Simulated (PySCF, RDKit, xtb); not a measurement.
**Solving AlPH4S, step by step**

Given the formula AlPH4S and nothing else, which arrangement of the atoms is the most stable in the gas at 298.15 K, and what are its properties?

The funnel: GFN2-xTB relaxations, single points with a density functional, relaxations at B3LYP-D3(BJ)/def2-SVP, harmonic vibrations (at GFN2-xTB), and a last energy at a higher level. All values are calculated.

3 further runs of the same task are left out: 3 set aside as unsound or not needed.

## (1) Possible bonding patterns


All bonding patterns within simple valence rules are listed by program: one Lewis structure each, at most two rings and one unusual centre or charged pair. O–O, O–halogen and N–halogen bonds and N–N–N chains are not drawn. That gives 11 candidates.

```tsv
label	SMILES	spin
c096	[AlH3-][P@H+]=S	singlet
c099	[PH2][AlH][SH]	singlet
c316	[AlH3-][S+]=P	singlet
c460	[AlH3-][P@@H+]=S	singlet
c493	[AlH2-]1[P@H2+][S]1	singlet
c494	[AlH3-][P+]#[SH]	singlet
c590	[AlH2][P@H]S	singlet
c712	[AlH2][P@H2+][S-]	singlet
c772	[AlH2-]1[P@H][SH+]1	singlet
c870	[AlH2][S]P	singlet
c971	[AlH2][SH]=P	singlet
```

Candidates are built by distance geometry, with a force field where one applies, in up to four conformers (letters a to d). 6 starts with atoms placed at random are added, to find patterns that the rules miss.

## (2) Search with GFN2-xTB

All 17 starts are relaxed the same way. One of them, c099a (enumerated, embedded by distance geometry and UFF), in full:

Input file start.xyz:

```xyz
7
c099a
Al    -0.164019     0.467697    -0.933215
P     -1.036094     2.540033    -1.584071
S     -0.540245    -1.372644    -2.262095
H     -0.106334     2.660944    -2.676840
H     -0.252560     3.290475    -0.642277
H      0.732837     0.320101     0.391655
H      0.607262    -1.123686    -2.974603
```

Launch:

```sh
$ xtb start.xyz --gfn 2 --opt
```

The log of the run, cut to the lines that bear on the results:

```text
* xtb version 6.7.1
[...]
          :  # basis functions                  34          :
[...]
          :  # electrons                        18          :
[...]
          :  Hamiltonian                  GFN2-xTB          :
[...]
          :  net charge                          0          :
          :  unpaired electrons                  0          :
[...]
   *** convergence criteria satisfied after 14 iterations ***
[...]
   *** GEOMETRY OPTIMIZATION CONVERGED AFTER 44 ITERATIONS ***
[...]
   *** convergence criteria satisfied after 3 iterations ***
[...]
         ::                     SUMMARY                     ::
         :::::::::::::::::::::::::::::::::::::::::::::::::::::
         :: total energy              -8.896411343477 Eh    ::
         :: gradient norm              0.000686228170 Eh/a0 ::
         :: HOMO-LUMO gap              3.596181302930 eV    ::
         ::.................................................::
         :: SCC energy                -8.948778320966 Eh    ::
         :: -> isotropic ES            0.029966531584 Eh    ::
         :: -> anisotropic ES          0.002074141887 Eh    ::
         :: -> anisotropic XC         -0.001483434838 Eh    ::
         :: -> dispersion             -0.004120714157 Eh    ::
         :: repulsion energy           0.052366977489 Eh    ::
         :: add. restraining           0.000000000000 Eh    ::
         :: total charge               0.000000000000 e     ::
         :::::::::::::::::::::::::::::::::::::::::::::::::::::
[...]
         9        2.0000           -0.3821791             -10.3996 (HOMO)
        10                         -0.2500218              -6.8034 (LUMO)
[...]
          | TOTAL ENERGY               -8.896411343477 Eh   |
          | GRADIENT NORM               0.000686228170 Eh/α |
          | HOMO-LUMO GAP               3.596181302930 eV   |
           -------------------------------------------------
[...]
```

## (3) Distinct minima at GFN2-xTB

17 of the 17 relaxations converged; the search merged 7 into others by its test of bonds and energy. 10 distinct structures remain:

```tsv
label	start	SMILES after	spin	energy (kcal/mol)	note
c493a	drawn	[AlH2-]1[P@H2+][S]1	singlet	0.0	
c986	random and drawn	[AlH2][S]P	singlet	6.4	
c767	random and drawn	[PH2][AlH][SH]	singlet	13.5	
c316a	drawn	[AlH3-][S+]=P	singlet	17.9	
c415	random	[PH3][AlH][S] ‡	singlet	19.7	
c590a	drawn	[AlH2-]1[P@H][SH+]1	singlet	19.7	bonds changed
c971a	drawn	[AlH2-]1[P@H][SH+]1	singlet	22.7	bonds changed
c772a	drawn	[AlH2-]1[P@H][SH+]1	singlet	22.8	
c481	random	[AlH][PH2][SH] ‡	singlet	63.8	
c696	random	[AlH][SH][PH2] ‡	singlet	70.0
```

‡ marks the bonded skeleton alone, with all bonds drawn single: no Lewis structure was assigned that passes a check against the bond lengths.

## (4) Screening with a density functional

A choice of the minima (the low ones first, few conformers of a pattern, up to a cap) and the lowest that fell apart get a single point at r2SCAN-D4/def2-SVP on the tight-binding geometry, and one at HF/STO-3G for comparison. Some singlets are also tried as triplets at the same geometry (label ending in t). The first, c493a:

Input file job.py:

```python
# [AlH2-]1[P@H2+][S]1
from pyscf import gto, dft

mol = gto.Mole()
mol.atom = [
    ('Al', (-0.870418, 2.115195, -1.281350)),
    ('P', (0.333283, -0.080750, -1.448425)),
    ('S', (0.699864, 1.515675, -2.756937)),
    ('H', (-2.342393, 1.892225, -1.657909)),
    ('H', (-0.421857, 2.811876, 0.011597)),
    ('H', (0.207685, -1.110859, -2.378552)),
    ('H', (1.647347, -0.415039, -1.127195)),
]
mol.basis = 'def2-svp'
mol.verbose = 3
mol.max_memory = 3720
mol.build()

calc0 = dft.RKS(mol, xc='r2scan')
calc0 = calc0.density_fit(auxbasis='def2-universal-jkfit')
calc0.disp = 'd4'
calc0.grids.level = 3
calc0.max_cycle = 100
calc0.conv_tol = 1e-09
calc0.kernel()
if not calc0.converged:
    calc0 = calc0.newton().run(calc0.mo_coeff, calc0.mo_occ)

e_final = calc0.e_tot
print('E = %.10f Eh' % e_final)
```

Launch:

```sh
$ OMP_NUM_THREADS=2 python job.py
```

The log of the run:

```text
converged SCF energy = -984.011611155482
E = -984.0116111555 Eh
```

It took 6 s on 2 threads of Arm Neoverse V2, shared host; peak memory 0.35 GiB.

Relative energies in kcal/mol, each column from its lowest structure that stays in one piece:

```tsv
label	SMILES	spin	GFN2-xTB	HF/STO-3G	r2SCAN-D4/def2-SVP
c767	[PH2][AlH][SH]	singlet	13.5	0.0	0.0
c493a	[AlH2-]1[P@H2+][S]1	singlet	0.0	12.3	13.5
c986	[AlH2][S]P	singlet	6.4	17.1	16.3
c590a	[AlH2-]1[P@H][SH+]1	singlet	19.7	22.9	22.7
c415	[PH3][AlH][S] ‡	singlet	19.7	62.8	23.4
c971a	[AlH2-]1[P@H][SH+]1	singlet	22.7	31.4	28.1
c316a	[AlH3-][S+]=P	singlet	17.9	74.5	59.8
c767t	[PH2][AlH][SH]	triplet	–	–	101.5
c493at	[AlH2-]1[P@H2+][S]1	triplet	–	–	118.3
c986t	[AlH2][S]P	triplet	–	–	120.4
```

‡ marks the bonded skeleton alone, with all bonds drawn single: no Lewis structure was assigned that passes a check against the bond lengths.

Measured from c767, GFN2-xTB misplaces c316a by 55 kcal/mol against r2SCAN-D4/def2-SVP, so minima dropped on its energies alone could hide the lowest isomer.

(Continued in part 2 of 3.)
